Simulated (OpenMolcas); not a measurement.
# One shape, several levels: [PH2]− (phosphanide)

We compute a comparison of 3 runs (UHF/6-31G, PBE0/6-31G, UPBE/6-31G) of [PH2]− (phosphanide). 

The results are computed with OpenMolcas 26.06.

## Step 1: Starting point

[PH2]−: 3 atoms, total charge -1, spin state singlet. As SMILES, `[PH2-]`. The P1–H3 distance was set to 1.681 Å, away from the relaxed value.

Bond lengths: P1–H2 1.345 Å. A long bond or contact: P1–H3 1.681 Å.

## Step 2: A single-point energy at UHF/6-31G (run 1)

struct.xyz reads:

```xyz
3

P      0.774783    -0.192810     0.408862
H      0.381453     1.090990     0.328942
H     -0.604500    -0.696650    -0.410180
```

mol.input reads:

```
>>> EXPORT MOLCAS_PRINT=2
&GATEWAY
BasLib
$CurrDir
Coord
struct.xyz
Basis
6-31G
Group
NoSym
&SEWARD
&SCF
UHF
Charge
-1
Thresholds
1e-10 1e-07 1e-07 1e-05
Scramble
0.25
PrOrbitals
1 1
```

The basis set 6-31G is read from a file made from the Basis Set Exchange's data (not shown).

Launch:

```
$ export MOLCAS_MEM=1860
$ pymolcas mol.input > mol.log
```

Standard output:

```text
--- Start Module: gateway ---
[...]
--- Stop Module: gateway /rc=_RC_ALL_IS_WELL_ ---
--- Start Module: seward ---
[...]
      Basis functions           17
--- Stop Module: seward /rc=_RC_ALL_IS_WELL_ ---
--- Start Module: scf ---
[...]
       Convergence after  19 Iterations
[...]
::    Total SCF energy                               -341.7929967617
[...]
      Total spin, S                                    -0.0000000000
[...]
      Total electronic charge=   18.000000
      Total            charge=   -1.000000
[...]
      Dipole Moment (debye):
      Origin of the operator (angstrom)=    0.7206   -0.1690    0.3814
                   X=  1.1497E-01               Y=  9.4807E-01               Z=  1.6579E-01           Total=  9.6930E-01
      Center of Charge (angstrom)
[...]
--- Stop Module: scf /rc=_RC_ALL_IS_WELL_ ---
[...]
```

Wall time 1.8 s (1 thread of Arm Neoverse V2, shared host); peak memory 0.37 GiB.

## Step 3: A single-point energy at PBE0/6-31G (run 2)

struct.xyz is that of step 2.

mol.input reads:

```
&GATEWAY
BasLib
$CurrDir
Coord
struct.xyz
Basis
6-31G
Group
NoSym
&SEWARD
GridInput
Grid=UltraFine
End of Grid
&SCF
Charge
-1
KSDFT
PBE0
Thresholds
1e-10 1e-07 1e-07 1e-05
PrOrbitals
1 1
```

The basis set 6-31G is read from a file made from the Basis Set Exchange's data (not shown).

Launch:

```
$ export MOLCAS_MEM=1860
$ pymolcas mol.input > mol.log
```

Standard output:

```text
--- Start Module: gateway ---
[...]
--- Stop Module: gateway /rc=_RC_ALL_IS_WELL_ ---
--- Start Module: seward ---
[...]
      Basis functions           17
--- Stop Module: seward /rc=_RC_ALL_IS_WELL_ ---
--- Start Module: scf ---
[...]
       Convergence after  13 Iterations
[...]
::    Total KS-DFT energy                            -342.3361480077
[...]
      Total spin, S                                     0.0000000000
[...]
      Total electronic charge=   18.000000
      Total            charge=   -1.000000
[...]
      Dipole Moment (debye):
      Origin of the operator (angstrom)=    0.7206   -0.1690    0.3814
                   X= -1.9305E-01               Y=  9.9267E-01               Z= -1.9850E-04           Total=  1.0113E+00
      Center of Charge (angstrom)
[...]
--- Stop Module: scf /rc=_RC_ALL_IS_WELL_ ---
[...]
```

Wall time 3.9 s (1 thread of Arm Neoverse V2, shared host); peak memory 0.37 GiB.

## Step 4: A single-point energy at UPBE/6-31G (run 3)

struct.xyz is that of step 3.

mol.inp reads:

```
&GATEWAY
BasLib
$CurrDir
Coord
struct.xyz
Basis
6-31G
Group
NoSym
&SEWARD
GridInput
Grid=UltraFine
End of Grid
&SCF
UHF
Charge
-1
KSDFT
PBE
Thresholds
1e-10 1e-07 1e-07 1e-05
Scramble
0.25
PrOrbitals
1 1
```

The basis set 6-31G is read from a file made from the Basis Set Exchange's data (not shown).

Launch:

```
$ export MOLCAS_MEM=1860
$ pymolcas mol.inp > mol.log
```

Standard output:

```text
--- Start Module: gateway ---
[...]
--- Stop Module: gateway /rc=_RC_ALL_IS_WELL_ ---
--- Start Module: seward ---
[...]
      Basis functions           17
--- Stop Module: seward /rc=_RC_ALL_IS_WELL_ ---
--- Start Module: scf ---
[...]
       Convergence after  16 Iterations
[...]
::    Total KS-DFT energy                            -342.3047564441
[...]
      Total spin, S                                    -0.0000000000
[...]
      Total electronic charge=   18.000000
      Total            charge=   -1.000000
[...]
      Dipole Moment (debye):
      Origin of the operator (angstrom)=    0.7206   -0.1690    0.3814
                   X= -2.4234E-01               Y=  9.9391E-01               Z= -2.7398E-02           Total=  1.0234E+00
      Center of Charge (angstrom)
[...]
--- Stop Module: scf /rc=_RC_ALL_IS_WELL_ ---
[...]
```

Run time: 4.5 s. Hardware: 1 thread of Arm Neoverse V2, shared host; peak memory 0.37 GiB.

## Step 5: Overview of the runs

| run | level | scramble | integration grid | energy (Eh) | HOMO energy (eV) | LUMO energy (eV) | HOMO–LUMO gap (eV) | wall time |
| --- | --- | --- | --- | --- | --- | --- | --- | --- |
| 1 | UHF/6-31G | 0.25 | – | -341.792997 | -0.90 | 10.26 | 11.16 | 1.8 s |
| 2 | PBE0/6-31G | – | UltraFine | -342.336148 | 1.60 | 6.94 | 5.34 | 3.9 s |
| 3 | UPBE/6-31G | 0.25 | UltraFine | -342.304756 | 2.75 | 6.09 | 3.34 | 4.5 s |

## Step 6: Outcome

| quantity | value |
| --- | --- |
| run 3: total energy | -342.30476 Eh |
| run 3: HOMO energy | 2.75 eV |
| run 3: LUMO energy | 6.09 eV |
| run 3: HOMO–LUMO gap (to an unbound level, set by the basis) | 3.34 eV |

**Reading.** The HOMO–LUMO gap runs from 3.34 eV (UPBE/6-31G) to 11.16 eV (UHF/6-31G). Exact exchange widens orbital gaps. The empty levels of an anion lie above zero and hang on the basis. Totals of different functionals can't be ranked against each other. In runs 2, 3 the HOMO lies above zero, so the outermost electron may be held by the basis alone. All runs together took 10 s, the longest 4.5 s.
